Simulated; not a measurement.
What does this script print? It uses the DFT code, driven from Python.

Script `conformers.py`:
```python
"""Conformer energies of C4H7NO."""

import dft as az
from rdkit import Chem
from rdkit.Chem import AllChem

rd = Chem.AddHs(Chem.MolFromSmiles("C=C(C)NC=O"))
ids = list(AllChem.EmbedMultipleConfs(rd, numConfs=20, randomSeed=157, pruneRmsThresh=0.4))
field = [energy for _, energy in AllChem.MMFFOptimizeMoleculeConfs(rd)]
distinct = {round(e, 2): i for i, e in zip(ids, field)}
chosen = sorted(distinct.items())[:5]
found = []
for force_field, index in chosen:
    mol = az.Crystal.molecule()
    for atom, xyz in zip(rd.GetAtoms(), rd.GetConformer(index).GetPositions()):
        mol = mol.atom(atom.GetSymbol(), xyz.round(5).tolist())
    setup = (
        mol.calculation()
        .basis(gaussian="cc-pVDZ")
        .functional("r2SCAN")
    )
    found.append(setup.run().report["free_energy_ev"])
print("conformer   MMFF (kcal/mol)   this level (eV)")
for (force_field, index), e in zip(chosen, found):
    print(f"{index:9d} {force_field - chosen[0][0]:17.2f} {(e - min(found)):17.3f}")
```

```console
$ python conformers.py
conformer   MMFF (kcal/mol)   this level (eV)
        0              0.00             0.000
        1              3.14             0.029
        2            103.32             3.524
```

The conformers keep their force-field geometries. Run time: 24 s on 1 thread of Arm Neoverse V1, with other jobs on the host, peak memory 0.3 GiB.
